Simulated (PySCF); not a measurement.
Bonds (- single, = double, # triple, : aromatic): C1-C2 1.492 Å, C2=C3 1.331 Å, C3-F4 1.346 Å, C3-C5 1.497 Å, C5-F6 1.364 Å. C1 carries H7, H8, H9; C2 carries H10; C5 carries H11, H12. Stereochemistry as in C/C=C(/F)CF.

Geometry: PBE0-D3(BJ)/def2-SVP; GIAO shifts from PySCF 2.14.0 with density-fitted response routines, gas phase, non-relativistic, averaged over equivalent atoms.

At PBE0/IGLO-III (270 basis functions, 49 s wall time on 1 thread of an Arm Neoverse V2, shared host):
```tsv
atoms	δ (ppm)
C3	164.0
C2	112.1
C5	84.0
C1	9.3
F4	-128.2
F6	-256.1
H10	5.45
H11/H12	5.07
H7/H8/H9	1.89
```

Scale: ¹³C (σref 183.78) and ¹H (σref 31.37) against TMS; ¹⁹F (σref 174.63) against CFCl3 (reference shieldings calculated alike).

Estimate the result of repeating the calculation with BP86/pcSseg-2.

Answers


```tsv
atoms	δ at BP86/pcSseg-2	change
C3	165.2	+1.2
C2	110.5	-1.6
C5	87.8	+3.8
C1	10.3	+1.0
F4	-138.3	-10.1
F6	-277.4	-21.3
H10	5.41	-0.04
H11/H12	5.17	+0.10
H7/H8/H9	1.96	+0.07
```

References, each an isolated molecule treated in the same way: ¹³C (σ = 179.17 ppm) and ¹H (σ = 31.23 ppm) vs TMS; ¹⁹F (σ = 143.94 ppm) against CFCl3.

The largest change is at F6 (fluorine on an sp3 carbon). Cost: 300 basis functions, 70 s wall time on 1 thread of an Arm Neoverse V2, shared host. The order of the carbon signals is the same at both levels.

Unscaled 19F shifts against computed CFCl3 carry errors that often reach 10 to 50 ppm.
